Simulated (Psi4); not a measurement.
# N2H3 (SMILES [NH]N) at U-wB97X-V/def2-TZVP

Aim: the vertical ionisation energy of N2H3 at U-wB97X-V/def2-TZVP, from 2 runs. 

The results are computed with Psi4 1.11.

1 further run of the same task is left out (it didn't finish).

## Step 1: The molecule

The species is N2H3 (5 atoms), meant as a doublet with charge 0. SMILES: `[NH]N`. Geometry: relaxed at PBE0-D4/def2-TZVP. This is one conformer, not always the lowest.

Bond lengths: N1–N2 1.338 Å, N1–H3 1.021 Å, N2–H4 1.008 Å, N2–H5 1.012 Å. Angles: N1–N2–H4 113.9°, N1–N2–H5 120.9°, N2–N1–H3 106.1°, H4–N2–H5 114.6°.

## Step 2: A single-point energy at U-wB97X-V/def2-TZVP

Contents of h3n2.xyz:

```xyz
5
H3N2
N     -0.187600    -0.818050     0.454040
N     -0.128660     0.235610    -0.368450
H      0.759840    -0.951450     0.811270
H     -1.030950     0.592300    -0.640030
H      0.587360     0.941580    -0.256830
```

Contents of run_ase.py:

```python
import numpy as np
from ase.calculators.psi4 import Psi4
from ase.io import read

atoms = read('h3n2.xyz')
calc = Psi4(atoms=atoms, method='wb97x-v', basis='def2-TZVP', memory='2200MB', num_threads=1, charge=0, multiplicity=2, label='calc', reference='uks')
calc.psi4.set_options({'puream': True, 'e_convergence': 1e-09, 'd_convergence': 1e-08, 'scf_type': 'pk', 'dft_radial_points': 99, 'dft_spherical_points': 590, 'maxiter': 100})
atoms.calc = calc

print(f'energy: {atoms.get_potential_energy():.6f} eV')
```

Run with:

```sh
$ python run_ase.py
```

calc.dat:

```text
[...]
  Running in c1 symmetry.
[...]
  Nuclear repulsion =   36.727994683701468
[...]
  Multiplicity = 2
[...]
  Nalpha       = 9
  Nbeta        = 8
[...]
    Number of basis functions: 80
[...]
   @UKS iter   1:  -111.12175512491895   -4.45086e-01   6.24963e-03 ADIIS/DIIS
[...]
   @UKS iter  14:  -111.23793104472335   -2.98428e-12   6.31816e-09 DIIS
[...]
   @S^2 Observed:                7.541315479E-01
[...]
    Orbital Energies [Eh]
    ---------------------
    Alpha Occupied:
       1A    -14.453180     2A    -14.412735     3A     -1.119138
       4A     -0.863193     5A     -0.668280     6A     -0.583922
       7A     -0.506069     8A     -0.401908     9A     -0.288380
    Alpha Virtual:
      10A      0.102874    11A      0.142406    12A      0.178132
      13A      0.332099    14A      0.390369    15A      0.418751
      16A      0.454735    17A      0.464686    18A      0.500879
      19A      0.506732    20A      0.526954    21A      0.561702
      22A      0.598436    23A      0.626016    24A      0.672053
      25A      0.948005    26A      1.052646    27A      1.125111
[...]
  @UKS Final Energy:  -111.23793104472335
   => Energetics <=
    Nuclear Repulsion Energy =             36.7279946837014677
    One-Electron Energy =                -222.9346771608043127
    Two-Electron Energy =                  85.2384439480162115
    DFT Exchange-Correlation Energy =     -10.3393203575160779
    Empirical Dispersion Energy =           0.0000000000000000
    VV10 Nonlocal Energy =                  0.0696278418793543
    Total Energy =                       -111.2379310447233536
[...]
 Multipole Moments:
 ------------------------------------------------------------------------------------
     Multipole            Electronic (a.u.)      Nuclear  (a.u.)        Total (a.u.)
 ------------------------------------------------------------------------------------
 L = 1.  Multiply by 2.5417464519 to convert [e a0] to [Debye]
 Dipole X            :         -0.1957783            0.6691287            0.4733503
 Dipole Y            :         -0.2957425            1.2323074            0.9365649
 Dipole Z            :          0.0283911           -0.1810898           -0.1526987
 Magnitude           :                                                    1.0604392
[...]
```

Standard output:

```text
energy: -3026.938282 eV
```

It took 2.9 min on 1 thread of Intel Xeon at 2.50GHz (Skylake/Cascade Lake), shared host; peak memory 0.97 GiB.

## Step 3: The singlet cation, same level

Contents of job.dat:

```
memory 2200 mb

molecule molecule1 {
  1 1
  N     -0.187600    -0.818050     0.454040
  N     -0.128660     0.235610    -0.368450
  H      0.759840    -0.951450     0.811270
  H     -1.030950     0.592300    -0.640030
  H      0.587360     0.941580    -0.256830
  symmetry c1
  no_reorient
  no_com
}

set globals {
  basis def2-TZVP
  reference rks
  puream true
  e_convergence 1e-09
  d_convergence 1e-08
  scf_type pk
  dft_radial_points 99
  dft_spherical_points 590
}

energy('wb97x-v')
```

Run with:

```sh
$ psi4 -i job.dat -o job.out -n 1
```

job.out:

```text
[...]
  Running in c1 symmetry.
[...]
  Nuclear repulsion =   36.727994683701468
[...]
  Multiplicity = 1
[...]
  Nalpha       = 8
  Nbeta        = 8
[...]
    Number of basis functions: 80
[...]
   @RKS iter   1:  -110.90006466301644   -2.23396e-01   2.95306e-03 DIIS/ADIIS
[...]
   @RKS iter  12:  -110.93187849796176   -1.39693e-11   5.32312e-09 DIIS
[...]
    Orbital Energies [Eh]
    ---------------------
    Doubly Occupied:
       1A    -14.835983     2A    -14.824132     3A     -1.471159
       4A     -1.197258     5A     -1.005964     6A     -0.927213
       7A     -0.816057     8A     -0.741519
[...]
  @RKS Final Energy:  -110.93187849796176
   => Energetics <=
    Nuclear Repulsion Energy =             36.7279946837014677
    One-Electron Energy =                -216.9183480988110091
    Two-Electron Energy =                  79.3298478174711761
    DFT Exchange-Correlation Energy =     -10.1379783114634865
    Empirical Dispersion Energy =           0.0000000000000000
    VV10 Nonlocal Energy =                  0.0666054111400869
    Total Energy =                       -110.9318784979617618
[...]
 Multipole Moments:
 ------------------------------------------------------------------------------------
     Multipole            Electronic (a.u.)      Nuclear  (a.u.)        Total (a.u.)
 ------------------------------------------------------------------------------------
 L = 1.  Multiply by 2.5417464519 to convert [e a0] to [Debye]
 Dipole X            :          3.8968077           -3.5858876            0.3109201
 Dipole Y            :          7.0371303           -6.6039314            0.4331989
 Dipole Z            :         -1.0114753            0.9704500           -0.0410254
 Magnitude           :                                                    0.5348043
[...]
```

Run time: 2.1 min. Hardware: 1 thread of Intel Xeon at 2.50GHz (Skylake/Cascade Lake), shared host; peak memory 0.96 GiB.

## Step 4: Outcome

At U-wB97X-V/def2-TZVP:

| quantity | value |
| --- | --- |
| doublet N2H3: total energy | -111.23793 Eh |
| doublet N2H3: dipole moment | 2.70 D |
| doublet N2H3: HOMO energy (highest over α and β) | -7.85 eV |
| doublet N2H3: LUMO energy (lowest over α and β) | 1.67 eV |
| doublet N2H3: ⟨S²⟩ | 0.754 |
| singlet cation: total energy | -110.93188 Eh |
| singlet cation: HOMO energy | -20.18 eV |
| singlet cation: LUMO energy | -8.81 eV |
| singlet cation: HOMO–LUMO gap | 11.37 eV |
| vertical ionisation energy (to the singlet cation) | 8.328 eV |

In words: The vertical ionisation energy comes to 8.33 eV (192 kcal/mol). Only the singlet of the ionised species was computed; a triplet could lie lower.
